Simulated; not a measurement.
Input:

```yaml
crystal:
  periodic: [false, false, false]
  atoms:
    - { symbol: B, position_ang: [0.0, 0.0, 0.0] }
    - { symbol: F, position_ang: [0.0, 0.0, 1.67] }
    - { symbol: H, position_ang: [1.0305, 0.0, -0.595] }
    - { symbol: H, position_ang: [-1.0305, 0.0, -0.595] }
    - { symbol: S, position_ang: [0.0915, -2.0763, 0.6906] }
    - { symbol: H, position_ang: [-0.666, -2.8867, -0.1635] }
    - { symbol: H, position_ang: [0.047, -1.0665, 1.6601] }
basis:
  gaussian: { orbitals: "6-31G*" }
hamiltonian:
  xc: b3lyp
  dispersion: d4
relax:
  f_tol: 0.15
  max_steps: 25
  restrain:
    - { distance: [0, 4], at: 1.89, k: 30.0 }
    - { distance: [6, 1], at: 0.92, k: 30.0 }
    - { distance: [0, 1], at: 2.52, k: 30.0 }
    - { distance: [6, 4], at: 2.6, k: 30.0 }
```

Command:

```bash
$ dft run input.yaml --threads 1 --pin off --max-ram 2048MiB --backend cpu --events-out ev --progress --plain --runs-dir out
```

Hardware: 1 thread of Arm Neoverse V1, with other jobs on the host.

Task: Roughly how long does this run take, and how much memory?

Result: 22 s, with a peak of 0.12 GiB, for 11 ionic steps.
